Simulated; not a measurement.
# Cl (Cmce, No. 64, 4 atoms in the primitive cell; start mp-22848)

Calculation: PBE0-D3(BJ) (PAW).

Conventional cell (8 atoms): relaxed with PBE-D3(BJ): a = 6.5940 Å, b = 4.0696 Å, c = 8.0946 Å, α = β = γ = 90.00°.

- lattice energy: 29 kJ per mole of Cl₂ molecules (positive: the crystal is bound relative to relaxed free molecules)

Computed values are for the static lattice.

It cost very roughly 100 core-seconds of CPU time.

A start named mp-… is a Materials Project structure, which need not be a measured phase.
